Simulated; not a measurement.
# Worked example: C3H5F + C3H4F → C3H5 + C3H4F2

Species: C3H5F (allyl fluoride) `C=CCF`, singlet; C3H4F `[H]/[C]=C/CF`, doublet; C3H5 `[CH2]C=C`, doublet; C3H4F2 `F/C=C\CF`, singlet. A radical takes F: the energy is the difference in strength between two C–F bonds in different surroundings.

Shapes, held fixed at every level: PBE0-D4/def2-TZVP. Flexible molecules stand in one conformer, not always the lowest. Programs: an electronic-structure code. Electronic energies: no zero-point or thermal term.

At B2PLYP/def2-TZVPP; 1 Eh = 2625.50 kJ/mol:

| species | energy (Eh) |
| --- | --- |
| C3H5F | -217.063102 |
| C3H4F | -216.377680 |
| C3H5 | -117.188320 |
| C3H4F2 | -316.295836 |

Problem. Work out ΔE of the reaction at this level.

Solution. 
1. Products less reactants: (-117.188320) + (-316.295836) − [(-217.063102) + (-216.377680)] = -0.043374 Eh = -113.9 kJ/mol.

Other levels give -124.6 (r2SCAN-D4/def2-TZVPP) to -109.2 kJ/mol (HF/def2-TZVPP). No measured value is set beside it here. Spin contamination: C3H4F (⟨S²⟩ up to 0.93), C3H5 (⟨S²⟩ up to 0.95). Open shells run unrestricted unless RO is named.

Run times: 31 timed runs behind this (inputs of 8 to 9 atoms) took 1.5 s to 3.1 min of wall time each (median 7 s), on 1 to 2 threads of AMD EPYC 7R13 or AMD EPYC 9R45 (Zen 5), where recorded, plus one NVIDIA H100 GPU for one of the runs. Some hosts and some GPUs were shared with other jobs. The program was a development build.
